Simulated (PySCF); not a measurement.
Input for PySCF: U-HF/6-31G* on C2H4O (SMILES CC=O), a point of a bond scan (R = 2.251 Å).

```python
from pyscf import gto, scf, dft, mp
from pyscf.data.elements import chemcore

mol = gto.M(
    atom='''
    C    -1.15037850    0.20769408   -0.11331610
    C     1.05318957    0.30919923    0.33277798
    O     1.84542565   -0.55961792    0.07792058
    H    -1.43028671    1.04635576   -0.75764252
    H    -1.71561712    0.32455329    0.81604271
    H    -1.40678075   -0.73523191   -0.59229731
    H     1.39025331    1.24743216    0.82423164
    ''',
    basis='6-31g*',
    cart=True,
    charge=0, spin=0, verbose=3, max_memory=1800)
mf = scf.UHF(mol)
mf.conv_tol = 1e-8
mf.max_cycle = 100
mf.init_guess_breaksym = True
mf.kernel()
if not mf.converged:
    mf = mf.newton().run(mf.mo_coeff, mf.mo_occ)
for _ in range(4):
    mo, _, stable, _ = mf.stability(return_status=True)
    if stable:
        break
    mf.kernel(mf.make_rdm1(mo, mf.mo_occ))
```

Question: Predict the final total energy.

Answer: -152.8122 hartree. Its determinant has ⟨S²⟩ = 0.47, a mixture of spin states.
